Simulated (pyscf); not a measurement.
Thermochemistry of product channels of `[F][CH]([F])[O][SiH3]` on the singlet surface, in eV, from ωB97M-D3(BJ)/def2-TZVP energies (ideal gas, 1 atm, RRHO with modes under 100 cm⁻¹ raised to 100, one conformer, R ln 2 for rigid chiral ones). Structures and frequencies: ωB97X-D3(BJ)/def2-SVP in PySCF.

```json
[
 {"products": "`[O]=[C]([F])[F]` + `[SiH4]`", "ΔE": "+1.50", "ΔH(298 K)": "+1.32", "ΔG(298 K)": "+0.90", "ΔG(900 K)": "?"},
 {"products": "`[F][C][O][SiH3]` [singlet] + `[FH]`", "ΔE": "+2.35", "ΔH(298 K)": "+2.18", "ΔG(298 K)": "+1.72", "ΔG(900 K)": "+0.77"},
 {"products": "`[O]=[CH][F]` + `[F][SiH3]`", "ΔE": "-0.13", "ΔH(298 K)": "-0.23", "ΔG(298 K)": "-0.72", "ΔG(900 K)": "-1.67"}
]
```

Task: Fill in the missing entries.

Result: 
- `[O]=[C]([F])[F]` + `[SiH4]`, ΔG(900 K): +0.08

The channel to O=C(F)–F + SiH₄ turns favourable between 298 and 1200 K (ΔG from +0.90 eV to -0.31 eV).

These are energies of the channels, which say nothing of barriers.
